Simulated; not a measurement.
Program: an electronic-structure code. Geometries: PBE0-D4/def2-TZVP. ΔE: electronic, gas phase. CCSD(T)/CBS adds triple-zeta CCSD(T) − MP2 to the extrapolated MP2 energy (def2 sets, frozen cores). DFT in def2-TZVPP. One conformer a species, not always the lowest.

Consider the substitution at a C–Si bond: `C[Si](C)(C)C` + `N=C(O)Cl` → `C/N=C(/O)Cl` + `C[SiH](C)C`.

```json
{"level": "PBE-D4", "ΔE (kJ/mol)": "62.7", "difference from CCSD(T)/CBS": "-5.0"}
{"level": "revPBE-D4", "ΔE (kJ/mol)": "63.5", "difference from CCSD(T)/CBS": "-4.2"}
{"level": "B2PLYP", "ΔE (kJ/mol)": "62.8", "difference from CCSD(T)/CBS": "-4.9"}
{"level": "PBE-QIDH", "ΔE (kJ/mol)": "66.2", "difference from CCSD(T)/CBS": "-1.5"}
{"level": "r2SCANh", "ΔE (kJ/mol)": "67.5", "difference from CCSD(T)/CBS": "-0.2"}
{"level": "HF/def2-SVP", "ΔE (kJ/mol)": "51.2", "difference from CCSD(T)/CBS": "-16.5"}
{"level": "MP2/def2-SVP", "ΔE (kJ/mol)": "54.9", "difference from CCSD(T)/CBS": "-12.8"}
{"level": "CCSD(T)/def2-SVP", "ΔE (kJ/mol)": "51.5", "difference from CCSD(T)/CBS": "-16.2"}
{"level": "MP2/def2-TZVPP", "ΔE (kJ/mol)": "68.1", "difference from CCSD(T)/CBS": "0.4"}
{"level": "CCSD/CBS(def2)", "ΔE (kJ/mol)": "68.2", "difference from CCSD(T)/CBS": "0.5"}
{"level": "CCSD(T)/CBS", "ΔE (kJ/mol)": "67.7", "difference from CCSD(T)/CBS": "0"}
```

Largest T1 diagnostic among the species: 0.013.

Leaving LDA and LC-ωPBE aside and taking each functional with its dispersion term where it has one, the values, not all of them listed here, spread over 8.7 kJ/mol, from BLYP-D4 to ωB97M-V. LDA lies −3.8 kJ/mol from PBE without D4. At CCSD(T), def2-SVP lies −16.2 kJ/mol from the extrapolated value and def2-TZVPP −1.1 kJ/mol. In def2-TZVPP, CCSD(T) changes the Hartree–Fock value by +4.9 kJ/mol (the triples alone add −0.4 kJ/mol) and MP2 changes it by +6.3 kJ/mol.

CCSD(T)/CBS has its own doubt, a few kJ/mol and more with outer-core shells, so smaller differences from it don't rank the levels.

Wall-clock times of runs on species here (6 to 17 atoms): BLYP-D4/def2-TZVPP single point (4 runs), 1.4 to 6 s each on 2 to 4 threads, plus one NVIDIA H100 GPU for one of the runs; PBE0-D4/def2-TZVP vibrational analysis (3 runs), 58 s to 4.1 min each on 2 to 4 threads. They ran on various AMD EPYC and Arm Neoverse processors (where recorded). Some hosts and some GPUs were shared with other jobs. The program was a development build.
